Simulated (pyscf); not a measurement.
Thermochemistry of product channels of `[CH3][Ga]([OH])[OH]` on the singlet surface, in eV, from CCSD(T)/def2-TZVPP + ΔMP2(QZVPP) energies (ideal gas, 1 atm, RRHO with modes under 100 cm⁻¹ raised to 100, one conformer, R ln 2 for chiral ones without a mode under 150 cm⁻¹). Structures and frequencies: ωB97X-D3(BJ)/def2-SVP in PySCF. The reactant's structure keeps one small imaginary mode (29i cm⁻¹), so it isn't quite a minimum; this mode too is counted at 100 cm⁻¹. MP2 and CC: frozen core, UHF for open shells. ΔMP2 is the change of the MP2 total energy from the triple- to the quadruple-zeta basis.

```tsv
products	ΔE	ΔH(298 K)	ΔG(900 K)	ΔG(1200 K)
`[CH4]` + `[O]=[Ga][OH]`	+2.28	+2.22	+1.15	+0.84
`[CH3][Ga]=[O]` + `[OH2]`	+2.56	+2.51	+1.39	+1.06
```

These are energies of the channels, which say nothing of barriers. The CCSD(T) − MP2 part came from the unnamed code, without density fitting, on the same reference. The frozen core leaves the outer d or s,p core shells of the metals and heavy elements correlated in the MP2 and CC values, and def2-TZVPP describes them poorly, which can shift differences by a few kcal/mol. Elements up to Kr have no core potential and no relativistic terms here.
